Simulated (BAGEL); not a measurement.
# RI-MP2/6-31G(d) (density fitting with cc-pvqz-jkfit, spherical functions) run of C4H9NO (dimethylacetamide)

Aim: the energy change on altering one bond length of C4H9NO (dimethylacetamide) at RI-MP2/6-31G* (density fitting with cc-pvqz-jkfit, spherical functions), from 2 runs. 

The results are computed with BAGEL 1.2.2.

1 further run of the same task is left out (it didn't finish).

### Step 1. The structure to begin with

The species is C4H9NO (15 atoms), meant as a singlet with charge 0. As SMILES, `CC(=O)N(C)C`. Geometry: relaxed at PBE0-D4/def2-TZVP. This is one conformer, not always the lowest.

Bond lengths: C1–C2 1.511 Å, C2–O3 1.218 Å, C2–N4 1.363 Å, N4–C5 1.441 Å, N4–C6 1.438 Å, C1–H7 1.087 Å, C1–H8 1.092 Å, C1–H9 1.092 Å, C5–H10 1.087 Å, C5–H11 1.095 Å, C5–H12 1.095 Å, C6–H13 1.086 Å, C6–H14 1.096 Å, C6–H15 1.096 Å. Some angles: C1–C2–O3 120.6°, C1–C2–N4 117.5°, O3–C2–N4 121.9°, C2–N4–C5 119.3°, C2–N4–C6 125.2°, C5–N4–C6 115.5°, C2–C1–H7 107.2°, C2–C1–H8 111.8°, C2–C1–H9 111.8°, N4–C5–H10 108.6°.

### Step 2. A single-point energy at RI-MP2/6-31G(d) (density fitting with cc-pvqz-jkfit, spherical functions)

File input.json:

```json
{ "bagel" : [

{
  "title" : "molecule",
  "basis" : "6-31gs.json",
  "df_basis" : "cc-pvqz-jkfit",
  "angstrom" : true,
  "geometry" : [
    { "atom" : "C", "xyz" : [    0.037710,   -0.816600,    1.838930 ] },
    { "atom" : "C", "xyz" : [    0.749310,   -0.602340,    0.523060 ] },
    { "atom" : "O", "xyz" : [    1.855480,   -1.074700,    0.332620 ] },
    { "atom" : "N", "xyz" : [    0.105730,    0.133160,   -0.427340 ] },
    { "atom" : "C", "xyz" : [    0.747930,    0.362400,   -1.697140 ] },
    { "atom" : "C", "xyz" : [   -1.198020,    0.720150,   -0.277750 ] },
    { "atom" : "H", "xyz" : [    0.694270,   -1.415630,    2.464720 ] },
    { "atom" : "H", "xyz" : [   -0.908610,   -1.346310,    1.707190 ] },
    { "atom" : "H", "xyz" : [   -0.172530,    0.127980,    2.345820 ] },
    { "atom" : "H", "xyz" : [    1.720400,   -0.123270,   -1.686820 ] },
    { "atom" : "H", "xyz" : [    0.144230,   -0.048170,   -2.513750 ] },
    { "atom" : "H", "xyz" : [    0.877850,    1.435490,   -1.874130 ] },
    { "atom" : "H", "xyz" : [   -1.619020,    0.506000,    0.700100 ] },
    { "atom" : "H", "xyz" : [   -1.148400,    1.808690,   -0.397360 ] },
    { "atom" : "H", "xyz" : [   -1.886330,    0.333180,   -1.038140 ] }
  ]
},
{ "title" : "hf" },
{ "title" : "mp2", "ncore" : 6 }

]}
```

The basis set 6-31G* is read from a file made from the Basis Set Exchange's data (not shown).

Started as:

```
$ BAGEL_NUM_THREADS=1 BAGEL input.json > input.out
```

Output:

```text
* using 1 threads per process

  ===============================================================
  ===============================================================

  *** Geometry ***

  { "atom" : "C", "xyz" : [      0.071262,     -1.543150,      3.475074 ] },
  { "atom" : "C", "xyz" : [      1.415991,     -1.138258,      0.988440 ] },
  { "atom" : "O", "xyz" : [      3.506349,     -2.030889,      0.628561 ] },
  { "atom" : "N", "xyz" : [      0.199801,      0.251636,     -0.807556 ] },
  { "atom" : "C", "xyz" : [      1.413383,      0.684837,     -3.207130 ] },
  { "atom" : "C", "xyz" : [     -2.263930,      1.360886,     -0.524871 ] },
  { "atom" : "H", "xyz" : [      1.311980,     -2.675153,      4.657646 ] },
  { "atom" : "H", "xyz" : [     -1.717024,     -2.544157,      3.226122 ] },
  { "atom" : "H", "xyz" : [     -0.326034,      0.241847,      4.432957 ] },
  { "atom" : "H", "xyz" : [      3.251085,     -0.232947,     -3.187628 ] },
  { "atom" : "H", "xyz" : [      0.272555,     -0.091028,     -4.750299 ] },
  { "atom" : "H", "xyz" : [      1.658896,      2.712683,     -3.541592 ] },
  { "atom" : "H", "xyz" : [     -3.059504,      0.956201,      1.322997 ] },
  { "atom" : "H", "xyz" : [     -2.170161,      3.417929,     -0.750902 ] },
  { "atom" : "H", "xyz" : [     -3.564647,      0.629619,     -1.961800 ] },

  Number of auxiliary basis functions:     1095

  Since a DF basis is specified, we compute 2- and 3-index integrals:
    o Being stored without compression. Storage requirement is 0.091 GB

  Number of basis functions:      102
  Number of electrons      :       48

    * METHOD: MOLECULE                             3.66

  *** RHF ***

  === Nuclear Repulsion ===
   251.9754182574

      * DIIS with orbital gradients will be used.

  === RHF iteration (6-31gs.json) ===
      0       -285.76846669          0.01713358           0.63
      1       -285.94897653          0.01056700           0.58
      2       -286.02289461          0.00218190           0.58
      3       -286.02686674          0.00085079           0.57
      4       -286.02743735          0.00016681           0.65
      5       -286.02750050          0.00009866           0.67
      6       -286.02751687          0.00004370           0.68
      7       -286.02752269          0.00001167           0.59
      8       -286.02752287          0.00000554           0.57
      9       -286.02752289          0.00000204           0.59
     10       -286.02752290          0.00000066           0.60
     11       -286.02752290          0.00000019           0.60
     12       -286.02752290          0.00000008           0.64
     13       -286.02752290          0.00000003           0.60
     14       -286.02752290          0.00000001           0.59
     15       -286.02752290          0.00000001           0.58
    * SCF iteration converged.

    * Permanent dipole moment:
           (    1.402037,    -0.705926,     0.006820) a.u.

    * METHOD: HF                                  10.94

  *** RHF ***

  === Nuclear Repulsion ===
   251.9754182574

      * DIIS with orbital gradients will be used.

  === RHF iteration (6-31gs.json) ===
      0       -286.02752290          0.00000000           0.59
    * SCF iteration converged.

    * Permanent dipole moment:
           (    1.402037,    -0.705926,     0.006820) a.u.

  === DF-MP2 calculation ===

    * freezing 6 orbitals
    * 3-index integral transformation done
    * assembly done

      MP2 correlation energy:   -0.8485837048      0.55

      MP2 total energy:       -286.8761066022

    * METHOD: MP2                                  1.82

  ===============================================================
```

Wall time 17 s (1 thread of AMD EPYC, shared host); peak memory 0.3 GiB.

### Step 3. The distorted shape at the same level

File input.json:

```json
{ "bagel": [

{
  "title": "molecule",
  "basis": "6-31gs.json",
  "df_basis": "cc-pvqz-jkfit",
  "angstrom": true,
  "geometry": [
    { "atom": "C", "xyz": [    0.552561,   -1.404985,    2.599231 ] },
    { "atom": "C", "xyz": [    1.264161,   -1.190725,    1.283361 ] },
    { "atom": "O", "xyz": [    2.370331,   -1.663085,    1.092921 ] },
    { "atom": "N", "xyz": [    0.105730,    0.133160,   -0.427340 ] },
    { "atom": "C", "xyz": [    0.747930,    0.362400,   -1.697140 ] },
    { "atom": "C", "xyz": [   -1.198020,    0.720150,   -0.277750 ] },
    { "atom": "H", "xyz": [    1.209121,   -2.004015,    3.225021 ] },
    { "atom": "H", "xyz": [   -0.393759,   -1.934695,    2.467491 ] },
    { "atom": "H", "xyz": [    0.342321,   -0.460405,    3.106121 ] },
    { "atom": "H", "xyz": [    1.720400,   -0.123270,   -1.686820 ] },
    { "atom": "H", "xyz": [    0.144230,   -0.048170,   -2.513750 ] },
    { "atom": "H", "xyz": [    0.877850,    1.435490,   -1.874130 ] },
    { "atom": "H", "xyz": [   -1.619020,    0.506000,    0.700100 ] },
    { "atom": "H", "xyz": [   -1.148400,    1.808690,   -0.397360 ] },
    { "atom": "H", "xyz": [   -1.886330,    0.333180,   -1.038140 ] }
  ]
},
{
  "title": "hf"
},
{
  "title": "mp2",
  "ncore": 6
}

]}
```

The basis set 6-31G* is read from a file made from the Basis Set Exchange's data (not shown).

Started as:

```
$ BAGEL_NUM_THREADS=1 BAGEL input.json > input.out
```

Output:

```text
* using 1 threads per process

  ===============================================================
  ===============================================================

  *** Geometry ***

  { "atom" : "C", "xyz" : [      1.044189,     -2.655037,      4.911835 ] },
  { "atom" : "C", "xyz" : [      2.388918,     -2.250144,      2.425201 ] },
  { "atom" : "O", "xyz" : [      4.479276,     -3.142775,      2.065321 ] },
  { "atom" : "N", "xyz" : [      0.199801,      0.251636,     -0.807556 ] },
  { "atom" : "C", "xyz" : [      1.413383,      0.684837,     -3.207130 ] },
  { "atom" : "C", "xyz" : [     -2.263930,      1.360886,     -0.524871 ] },
  { "atom" : "H", "xyz" : [      2.284908,     -3.787040,      6.094406 ] },
  { "atom" : "H", "xyz" : [     -0.744097,     -3.656044,      4.662882 ] },
  { "atom" : "H", "xyz" : [      0.646893,     -0.870039,      5.869718 ] },
  { "atom" : "H", "xyz" : [      3.251085,     -0.232947,     -3.187628 ] },
  { "atom" : "H", "xyz" : [      0.272555,     -0.091028,     -4.750299 ] },
  { "atom" : "H", "xyz" : [      1.658896,      2.712683,     -3.541592 ] },
  { "atom" : "H", "xyz" : [     -3.059504,      0.956201,      1.322997 ] },
  { "atom" : "H", "xyz" : [     -2.170161,      3.417929,     -0.750902 ] },
  { "atom" : "H", "xyz" : [     -3.564647,      0.629619,     -1.961800 ] },

  Number of auxiliary basis functions:     1095

  Since a DF basis is specified, we compute 2- and 3-index integrals:
    o Being stored without compression. Storage requirement is 0.091 GB

  Number of basis functions:      102
  Number of electrons      :       48

    * METHOD: MOLECULE                             4.82

  *** RHF ***

  === Nuclear Repulsion ===
   220.0213068063

      * DIIS with orbital gradients will be used.

  === RHF iteration (6-31gs.json) ===
      0       -285.40754072          0.02168227           0.63
      1       -285.41722512          0.02358494           0.75
      2       -285.79858080          0.00303684           0.85
      3       -285.80694957          0.00201476           0.61
      4       -285.81068509          0.00052681           0.68
      5       -285.81133154          0.00029693           0.61
      6       -285.81164015          0.00016721           0.61
      7       -285.81176071          0.00005639           0.59
      8       -285.81176650          0.00003173           0.59
      9       -285.81176736          0.00001215           0.62
     10       -285.81176767          0.00000467           0.67
     11       -285.81176771          0.00000238           0.58
     12       -285.81176772          0.00000106           0.59
     13       -285.81176772          0.00000045           0.59
     14       -285.81176773          0.00000017           0.64
     15       -285.81176773          0.00000012           0.63
     16       -285.81176773          0.00000006           0.58
     17       -285.81176773          0.00000003           0.58
     18       -285.81176773          0.00000002           0.58
     19       -285.81176773          0.00000001           0.60
    * SCF iteration converged.

    * Permanent dipole moment:
           (    0.473269,     0.366762,    -1.392025) a.u.

    * METHOD: HF                                  14.18

  *** RHF ***

  === Nuclear Repulsion ===
   220.0213068063

      * DIIS with orbital gradients will be used.

  === RHF iteration (6-31gs.json) ===
      0       -285.81176773          0.00000001           0.57
    * SCF iteration converged.

    * Permanent dipole moment:
           (    0.473269,     0.366762,    -1.392024) a.u.

  === DF-MP2 calculation ===

    * freezing 6 orbitals
    * 3-index integral transformation done
    * assembly done

      MP2 correlation energy:   -0.8928077841      0.59

      MP2 total energy:       -286.7045755094

    * METHOD: MP2                                  1.81

  ===============================================================
```

Wall time 22 s (1 thread of AMD EPYC, shared host); peak memory 0.3 GiB.

### Step 4. Summary of results

Level: RI-MP2/6-31G* (density fitting with cc-pvqz-jkfit, spherical functions), 6 core orbitals frozen.

```
                                                         quantity          value
                                        first shape: total energy  -286.87611 Eh
         first shape: correlation energy (6 core orbitals frozen)     -848.6 mEh
                                    distorted shape: total energy  -286.70458 Eh
     distorted shape: correlation energy (6 core orbitals frozen)     -892.8 mEh
energy change with the C2–N4 bond stretched from 1.363 to 2.454 Å       4.668 eV
```

One bond (distorted shape) is far stretched, which a spin-restricted single reference describes badly; perturbation theory on it can break down and give far too much correlation. With the C2–N4 bond stretched from 1.363 to 2.454 Å the energy rises by 4.67 eV (108 kcal/mol). The first shape isn't relaxed at this level, so the change isn't measured from a minimum. A restricted reference can't describe the breaking bond well at this length.
